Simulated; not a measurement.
in.yaml

```yaml
crystal:
  periodic: [false, false, false]
  atoms:
    - {symbol: B, position_ang: [0.000000, 0.000000, -0.724400]}
    - {symbol: Al, position_ang: [0.000000, 0.000000, -2.665200]}
    - {symbol: H, position_ang: [0.000000, 0.000000, 3.389600]}
basis:
  gaussian: {orbitals: 6-31G}
magnetization: {spin_polarized: false, initial_magnetization: 3}
correlation: {active_space: {ras: {orbitals: [2, 3, 13], electrons: 4, max_holes: 2, max_particles: 2}, fixed_orbitals: true}}
```

```sh
$ dft run in.yaml --threads 1 --pin off --events-out ev --progress --plain --max-ram 2393MiB
```

Q: One thing in this input was set wrong on purpose, beside settings that are merely unusual. What is the gravest fault, and what does the program do?

A: Electron count of the space is wrong. How the run ends: stopped by an error.
```
296 factors; integrals over basis functions are off by at most 2.1e-4 eV
mean field evaluation 1: about -7261.4472 eV, gradient 6.0e0 eV
mean field evaluation 2: about -7261.4651 eV, gradient 6.1e0 eV
mean field evaluation 4: about -7262.0408 eV, gradient 1.6e0 eV
mean field evaluation 8: about -7262.1522 eV, gradient 1.0e0 eV
mean field evaluation 16: about -7262.1827 eV, gradient 1.9e-6 eV
mean field evaluation 32: about -7262.5233 eV, gradient 6.2e-2 eV
mean field evaluation 64: about -7258.9259 eV, gradient 1.0e1 eV
mean field evaluation 96: about -7256.8334 eV, gradient 1.2e1 eV
mean field evaluation 128: about -7260.5741 eV, gradient 1.2e-6 eV
mean field evaluation 160: about -7262.5116 eV, gradient 7.3e-1 eV
mean field evaluation 192: about -7262.5232 eV, gradient 9.3e-2 eV
mean field evaluation 224: about -7262.1531 eV, gradient 1.0e0 eV
mean field -7262.52347572 eV, -266.8928150174 hartree, gradient 1.7e-6 eV, S^2 3.750000; 17 other end points of the search recorded, 0 dependent functions left out
reference -7262.52347572 eV, -266.8928150174 hartree; 11, 8 occupied and 13, 16 virtual orbitals, 296 factors
Error: 4 electrons in 18 orbitals form no window around the highest filled level of the reference
```

The run behind this (3 atoms in its input) lasted 0.54 s of wall time on one thread of Arm Neoverse V1. The host was shared with other jobs. The program was a development build.
